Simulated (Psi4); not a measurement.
# [BCl2]+ (SMILES Cl[B+]Cl): B3LYP/6-31G(d) (Cartesian functions)

Aim: the vertical singlet–triplet gap of [BCl2]+ at B3LYP/6-31G* (Cartesian functions), from 2 runs. 

The results are computed with Psi4 1.11.

### Step 1. Starting point

[BCl2]+ has 3 atoms, charge +1, and is taken as a singlet. As SMILES, `Cl[B+]Cl`. Geometry: relaxed at PBE0-D4/def2-TZVP.

Bond lengths: Cl1–B2 1.610 Å, B2–Cl3 1.610 Å. Angles: Cl1–B2–Cl3 180.0°.

### Step 2. A single-point energy at B3LYP/6-31G(d) (Cartesian functions)

The input, job.dat:

```
memory 1.6 GB

molecule {
  1 1
  Cl    -1.267920     0.785680    -0.605300
  B      0.000010     0.000020     0.000000
  Cl     1.267910    -0.785700     0.605290
  units angstrom
  symmetry c1
}

set globals {
  puream false
  e_convergence 1e-09
  d_convergence 1e-08
  scf_type pk
  dft_radial_points 99
  dft_spherical_points 590
}

energy_value, wavefunction = energy("b3lyp/6-31G*", return_wfn=True)
```

The run is started by

```bash
$ psi4 -i job.dat -o job.out -n 1
```

job.out:

```text
[...]
  Running in c1 symmetry.
[...]
  Nuclear repulsion =  103.386300936329633
[...]
  Multiplicity = 1
[...]
  Nalpha       = 19
  Nbeta        = 19
[...]
    Number of basis functions: 53
[...]
   @RKS iter   1:  -944.96452459081263    4.21986e-01   2.36401e-03 DIIS/ADIIS
[...]
   @RKS iter   8:  -944.97121788842310   -2.12594e-11   3.02914e-09 DIIS
[...]
    Orbital Energies [Eh]
    ---------------------
    Doubly Occupied:
       1A   -101.863370     2A   -101.863366     3A     -9.780206
       4A     -9.780192     5A     -7.541781     6A     -7.541772
       7A     -7.535295     8A     -7.535295     9A     -7.535288
      10A     -7.535288    11A     -7.177990    12A     -1.168528
      13A     -1.153779    14A     -0.785021    15A     -0.740239
      16A     -0.670059    17A     -0.670059    18A     -0.616733
      19A     -0.616733
[...]
  @RKS Final Energy:  -944.97121788842310
   => Energetics <=
    Nuclear Repulsion Energy =            103.3863009363296328
    One-Electron Energy =               -1497.9700201908456165
    Two-Electron Energy =                 498.1542761348518980
    DFT Exchange-Correlation Energy =     -48.5417747687591046
    Empirical Dispersion Energy =           0.0000000000000000
    VV10 Nonlocal Energy =                  0.0000000000000000
    Total Energy =                       -944.9712178884230980
[...]
 Multipole Moments:
 ------------------------------------------------------------------------------------
     Multipole            Electronic (a.u.)      Nuclear  (a.u.)        Total (a.u.)
 ------------------------------------------------------------------------------------
 L = 1.  Multiply by 2.5417464519 to convert [e a0] to [Debye]
 Dipole X            :          0.0000450           -0.0000192            0.0000258
 Dipole Y            :          0.0000078           -0.0000033            0.0000045
 Dipole Z            :         -0.0000039            0.0000005           -0.0000034
 Magnitude           :                                                    0.0000264
[...]
```

It took 5.4 s on 1 thread of Intel Xeon Platinum 8259CL at 2.50GHz (Skylake/Cascade Lake), shared host; peak memory 0.43 GiB.

### Step 3. The triplet: energy and forces at UB3LYP/6-31G(d) (Cartesian functions)

The input, job.inp:

```
memory 1600 MB

molecule m {
  1 3
  Cl    -1.267920     0.785680    -0.605300
  B      0.000010     0.000020     0.000000
  Cl     1.267910    -0.785700     0.605290
  symmetry c1
  no_reorient
  no_com
}

set {
  reference uks
  puream false
  e_convergence 1e-09
  d_convergence 1e-08
  scf_type pk
  dft_radial_points 99
  dft_spherical_points 590
  maxiter 100
}

energy_value, wavefunction = gradient('b3lyp/6-31G*', return_wfn=True)
oeprop(wavefunction, 'MAYER_INDICES', 'QUADRUPOLE', 'DIPOLE')
print_variables()
```

The run is started by

```bash
$ psi4 -n 1 job.inp job.out
```

job.out:

```text
[...]
  Running in c1 symmetry.
[...]
  Nuclear repulsion =  103.386300936329633
[...]
  Multiplicity = 3
[...]
  Nalpha       = 20
  Nbeta        = 18
[...]
    Number of basis functions: 53
[...]
   @UKS iter   1:  -944.72100997285702    6.65500e-01   3.40233e-03 DIIS/ADIIS
[...]
   @UKS iter  11:  -944.74023086384659   -2.50111e-12   7.44771e-09 DIIS
[...]
   @S^2 Observed:                2.004622388E+00
[...]
    Orbital Energies [Eh]
    ---------------------
    Alpha Occupied:
       1A   -101.893662     2A   -101.893658     3A     -9.807361
       4A     -9.807347     5A     -7.571635     6A     -7.571627
       7A     -7.565926     8A     -7.565918     9A     -7.560118
      10A     -7.560110    11A     -7.086402    12A     -1.185665
      13A     -1.173192    14A     -0.791826    15A     -0.745307
      16A     -0.705444    17A     -0.674897    18A     -0.663845
      19A     -0.633430    20A     -0.386541
    Alpha Virtual:
      21A     -0.291379    22A     -0.233885    23A     -0.051361
      24A      0.036235    25A      0.087919    26A      0.135162
[...]
  @UKS Final Energy:  -944.74023086384659
   => Energetics <=
    Nuclear Repulsion Energy =            103.3863009363296328
    One-Electron Energy =               -1497.3602468509261598
    Two-Electron Energy =                 497.7755649387799508
    DFT Exchange-Correlation Energy =     -48.5418498880301499
    Empirical Dispersion Energy =           0.0000000000000000
    VV10 Nonlocal Energy =                  0.0000000000000000
    Total Energy =                       -944.7402308638465911
[...]
  -Total Gradient:
     Atom            X                  Y                   Z
    ------   -----------------  -----------------  -----------------
       1        0.053428664064    -0.033102466718     0.025506209060
       2       -0.000005678492    -0.000007919536    -0.000002082961
       3       -0.053422984576     0.033110388060    -0.025504125756
[...]
 Multipole Moments:
 ------------------------------------------------------------------------------------
     Multipole            Electronic (a.u.)      Nuclear  (a.u.)        Total (a.u.)
 ------------------------------------------------------------------------------------
 L = 1.  Multiply by 2.5417464519 to convert [e a0] to [Debye]
 Dipole X            :          0.0002036           -0.0002268           -0.0000232
 Dipole Y            :          0.0004036           -0.0004535           -0.0000499
 Dipole Z            :          0.0003074           -0.0003213           -0.0000138
 Magnitude           :                                                    0.0000568
 L = 2.  Multiply by 1.3450342976 to convert [e a0^2] to [Debye ang]
 Quadrupole XX       :       -209.0481309          195.1897155          -13.8584154
 Quadrupole XY       :        117.2790527         -120.9533822           -3.6743295
[...]
```

It took 12 s on 1 thread of Intel Xeon Platinum 8259CL at 2.50GHz (Skylake/Cascade Lake), shared host; peak memory 0.43 GiB.

### Step 4. Outcome

Level: B3LYP/6-31G* (Cartesian functions).

| quantity | value |
| --- | --- |
| singlet: total energy | -944.97122 Eh |
| singlet: HOMO energy | -16.78 eV |
| singlet: LUMO energy | -8.51 eV |
| singlet: HOMO–LUMO gap | 8.27 eV |
| triplet: total energy | -944.74023 Eh |
| triplet: HOMO energy (highest over α and β) | -10.52 eV |
| triplet: ⟨S²⟩ | 2.005 |
| triplet: largest force on an atom | 3.488 eV/Å |
| vertical energy of the triplet above the singlet | 6.285 eV |

What this shows: At this shape the triplet lies 6.29 eV (606 kJ/mol) above the singlet.
